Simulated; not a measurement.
# H4NSi: the cost of one run

Program: an electronic-structure code through its Python package. The levels of theory stand in the script. These are calculated values, not measurements.

### Step 1. The structure

Bond lengths: N1–Si2 1.721 Å, N1–H3 0.939 Å, N1–H4 0.973 Å, Si2–H5 1.492 Å, Si2–H6 1.483 Å. Angles: N1–Si2–H5 106.3°, N1–Si2–H6 109.0°, H5–Si2–H6 110.4°, Si2–N1–H3 113.1°, Si2–N1–H4 108.3°, H3–N1–H4 110.7°.

h4nsi.xyz, read by the script:

```xyz
6

N    -0.14160   -0.90060   -0.06300
Si    0.27440    0.75400    0.16670
H     0.55480   -1.40720   -0.43850
H    -0.41180   -1.27040    0.79580
H     0.68200    1.27380   -1.17130
H    -0.91560    1.48650    0.66420
```

### Step 2. Script

Input file h4nsi.py:

```python
"""H4NSi with and without the spin-free two-component Hamiltonian."""

import logging
import sys

import dft
import numpy as np

logging.basicConfig(stream=sys.stdout, format="%(levelname)s %(message)s")
logger = logging.getLogger("dft_job")
logger.setLevel(logging.INFO)

h4nsi = dft.Crystal.molecule_from_extxyz("h4nsi.xyz")

calculation = (
    h4nsi.calculation()
    .functional("pbe", dispersion="d3bj")
    .spin("collinear", total=1)
    .forces()
)
# a set contracted for a scalar-relativistic Hamiltonian goes with the relativistic run
sets = {"none": "cc-pVTZ", "scalar": "cc-pVTZ-DK"}
found = {kind: calculation.basis(gaussian=basis).pseudopotentials(relativity=kind).run(threads=1).report for kind, basis in sets.items()}
for kind, each in found.items():
    dipole = 4.803205 * np.linalg.norm(each["charge_distribution"]["dipole_moment_e_ang"])
    logger.info(f"{kind:7s} E = {each['free_energy_ev']:.4f} eV  dipole {dipole:.3f} D  largest force component {np.abs(each['forces_ev_ang']).max():.4f} eV/A")
logger.info(f"relativity lowers the total energy by {found['none']['free_energy_ev'] - found['scalar']['free_energy_ev']:.3f} eV")
```

### Step 3. The run

On the command line:

```console
python h4nsi.py
```

Q: Estimate wall time and peak memory on 1 thread of Arm Neoverse V1, shared host.

About 6.4 s, with a peak of 0.21 GiB.
